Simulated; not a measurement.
For Si (R-3, No. 148, 8 atoms in the primitive rhombohedral cell; a and c are those of the hexagonal cell, which is three times as large; start mp-571520; another form than the element's usual one), PBE-D4 (PAW) gives:

* **equilibrium lattice constant a**: 9.345 Å
* **c axis length**: 5.580 Å

### Question
What does r²SCAN (plane waves, PAW) give for the same quantities?

### Answer

- lattice constant a: 9.431 Å (grows by 0.9 %)
- lattice parameter c: 5.666 Å (rises by 1.5 %)

Changes are worked out from the printed values.

Unless a cell is named, each level is at its own relaxed cell (PBE-D4 17.58, r²SCAN 18.19 Å³/atom).

Caveats: a distance lies near a switch of the dispersion term, which can move the cell (PBE-D4); the relaxation could not lower the start's symmetry, so the cell can be a saddle point above a distorted one (PBE-D4, r²SCAN). The program's density-functional and Hartree–Fock values are scalar-relativistic unless marked +SOC, with PAW data made under PBE.

A start named mp-… is a Materials Project structure, which need not be a measured phase.
